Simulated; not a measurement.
Results of PBE (PAW) for chalcopyrite CdSnP2.

Numerical settings: plane-wave cutoff 520 eV, 8×8×8 k mesh, Fermi–Dirac smearing 0.01 eV, scalar-relativistic PAW data made under PBE.

Energies at three volumes about the minimum:

| V (Å³/atom) | E − E_lowest (meV/atom) |
|---|---|
| 25.663 | 1.95 |
| 26.187 | 0.00 |
| 26.711 | 1.79 |

### Question
Fit a parabola by hand: where is the minimum, and what is the bulk modulus?

### Answer
Slopes: (0.00 − 1.95)/(26.187 − 25.663) = -3.721 and (1.79 − 0.00)/(26.711 − 26.187) = 3.416 meV/Å³. Curvature E″ = 2 × (3.416 − (-3.721))/(26.711 − 25.663) = 13.620 meV/Å⁶. From the middle of the first interval, the slope vanishes at V0 = 25.9250 − (-3.721)/13.620 = 26.198 Å³/atom. B = V0 E″ = 26.198 × 13.620 meV/Å³ × 0.1602 GPa per meV/Å³ = 57.2 GPa. The full Birch–Murnaghan fit to all volumes gives V0 = 26.188 Å³/atom and B0 = 57.1 GPa.

Shape and atoms are relaxed at each volume.

Note: the relaxation could not lower the start's symmetry, so the cell can be a saddle point above a distorted one; the bulk modulus comes from volumes at which shape and atoms were relaxed.
